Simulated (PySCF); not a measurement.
## Deprotonation sites of `c1cn[nH]n1` (C2H3N3)

Parent: `c1cn[nH]n1` (C2H3N3). Atom numbers as in the mapped SMILES `[cH:1]1[cH:2][n:3][nH:4][n:5]1`.

Energies: ωB97X-D3(BJ)/ma-def2-TZVP (PySCF, density fitting, integration grid level 2) on PBE0-D3(BJ)/ma-def2-SVP structures. The prefix ma- adds one diffuse s and one diffuse p function on all atoms but H. ωB97X-D3(BJ) is ωB97X-V with D3(BJ) in place of VV10. Thermal corrections: PBE0-D3(BJ)/ma-def2-SVP frequencies, unscaled, ideal gas at 298.15 K and 1 bar, quasi-RRHO entropy.

| site | product | ΔH(acid) / kJ/mol | ΔG(acid) / kJ/mol | gas share | above best in toluene / kJ/mol | above best in acetone / kJ/mol |
| --- | --- | --- | --- | --- | --- | --- |
| N4 (pyrrole-type nitrogen) | `c1cn[n-]n1` | 1459 | 1427 | > 99.9 % | 0.0 | 0.0 |
| C1 (aromatic carbon) | `[c-]1cn[nH]n1` | 1652 | 1618 | < 0.1 % | 183.2 | 174.2 |

ΔH and ΔG refer to AH → A⁻ + H⁺ in the gas phase. Shares are Boltzmann weights among the listed products; an error of 10 kJ/mol changes a ratio about 56-fold. Sites whose products fell apart, merged with another or lost in a GFN2-xTB screen aren't listed. Values in solvent are IEF-PCM free energies relative to the most favourable product.

Of the listed sites N4 (pyrrole-type nitrogen) is favoured in the gas phase, 191 kJ/mol ahead of C1 in free energy.

In toluene the product from N4 is solvated 138 kJ/mol more strongly than the parent (electrostatics only).

In acetone the product from N4 is solvated 230 kJ/mol more strongly than the parent (electrostatics only).

Structures, frequencies and single points took 11 min of wall time on 1 thread of Arm Neoverse V1 (shared host), launched as `OMP_NUM_THREADS=1 python redox_run.py task.json out`.
